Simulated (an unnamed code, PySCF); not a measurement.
Cohesive energy (eV/atom) of 44 elemental solids other than molecular ones, computed with PBE (unnamed code, PySCF; the runs differ in potentials, basis or settings) and with r²SCAN (unnamed code, plane waves, PAW). The set holds measured phases with no doubt noted on the run or the magnetic state but for the caveats below. 60 more of the class have both values but aren't in it, for one of these reasons: built or high-temperature cells, doubts on the run or the magnetic state, unlike cells, values of zero, layered or molecular crystals. Solids without a value at one level (not run, failed, or a magnetic order lost), or held back for tests, aren't counted.

Every twentieth of the way through the set, in order of the shift (worked out from unrounded values):

| solid | PBE | r²SCAN | shift (eV/atom) |
|---|---|---|---|
| bcc Mo | 6.31 | 5.63 | -0.68 |
| hcp Ti | 5.28 | 4.67 | -0.61 |
| hcp Ru | 6.76 | 6.29 | -0.46 |
| hcp Co | 5.02 | 4.70 | -0.33 |
| fcc Rh | 5.73 | 5.44 | -0.29 |
| diamond | 7.72 | 7.50 | -0.22 |
| bcc Ta | 8.13 | 7.96 | -0.18 |
| fcc Pb | 2.95 | 2.82 | -0.13 |
| fcc Ni | 4.76 | 4.65 | -0.10 |
| bcc Cs | 0.71 | 0.68 | -0.03 |
| bcc K | 0.87 | 0.85 | -0.02 |
| white tin (β-Sn) | 3.13 | 3.14 | +0.01 |
| hcp Tl | 2.01 | 2.09 | +0.08 |
| grey tin (α-Sn) | 3.17 | 3.26 | +0.09 |
| diamond-structure Ge | 3.73 | 3.88 | +0.15 |
| fcc Al | 3.43 | 3.59 | +0.16 |
| fcc Sr | 1.61 | 1.79 | +0.18 |
| α-phase Ga | 2.63 | 2.84 | +0.21 |
| fcc Ag | 2.53 | 2.87 | +0.34 |
| fcc Cu | 3.52 | 3.89 | +0.37 |
| fcc Au | 3.05 | 3.43 | +0.38 |

The shift from PBE to r²SCAN has a median of -0.02 eV/atom, and eight in ten lie between -0.45 eV/atom and +0.34 eV/atom; r²SCAN is the larger in 20 of 44. Each level is at its own cell, so the shift holds the change of volume too.

The unnamed code's runs of these crystals have no spin polarisation, but for bcc Fe, hcp Co, fcc Ni. A magnetic state wasn't tried for fcc Pd, hcp Sc, hcp Ti, hcp Y, fcc Rh with meta-GGA or hybrid levels, which favour moments.

Density-functional runs with spin start from parallel moments for bcc Fe, parallel moments for hcp Co, parallel moments for fcc Ni.

Spin–orbit coupling is left out, also for the solids with elements from indium on (bcc Ta, body-centred tetragonal In, hcp Os, bcc Ba, white tin (β-Sn), grey tin (α-Sn), bcc W, hcp Tl, fcc Ir, hcp Re and 5 more); its size isn't shown.

Free atoms are spin-polarised, in the lowest state found; at levels without +SOC their spin–orbit coupling is left out. The solid named is at each level's own relaxed cell; a reference phase can be a single point on another level's cell. Caveats: the cell is over a tenth larger than the published one (another phase or state, or a fault of the published cell, is possible) (PBE: hcp Tl). The unnamed code's density-functional and Hartree–Fock values are scalar-relativistic unless marked +SOC, with PAW data made under PBE.
